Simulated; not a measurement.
**Smallest direct gap on the k points sampled of spinel ZnGa₂O₄ at several levels of theory**

No measured value is used here.

```json
[
 {"level (code)": "BLYP", "value (eV)": "2.91", "cell (Å³/atom)": "10.34"},
 {"level (code)": "r²SCAN-D4", "value (eV)": "3.48", "cell (Å³/atom)": "10.23"},
 {"level (code)": "B3LYP (VWN-RPA form)", "value (eV)": "4.90", "cell (Å³/atom)": "10.34"},
 {"level (code)": "Hartree–Fock", "value (eV)": "13.66", "cell (Å³/atom)": "10.34"}
]
```

At these levels the smallest gap is indirect and lower: BLYP 2.72, r²SCAN-D4 3.30, B3LYP (VWN-RPA form) 4.70, Hartree–Fock 13.44 eV. Computed values are for a static lattice. Spin–orbit coupling is included only where a level's name says +SOC; with heavier elements it mostly lowers gaps and can invert bands.  Values are at the measured cell (atoms relaxed with PBEsol); r²SCAN-D4 at the level's own equilibrium cell; Hartree–Fock at the same measured cell as BLYP and B3LYP, not relaxed at this level. Cutoffs and k meshes differ between the levels. The program's density-functional and Hartree–Fock values are scalar-relativistic unless marked +SOC, with PAW data made under PBE.

The program is a first-principles code.
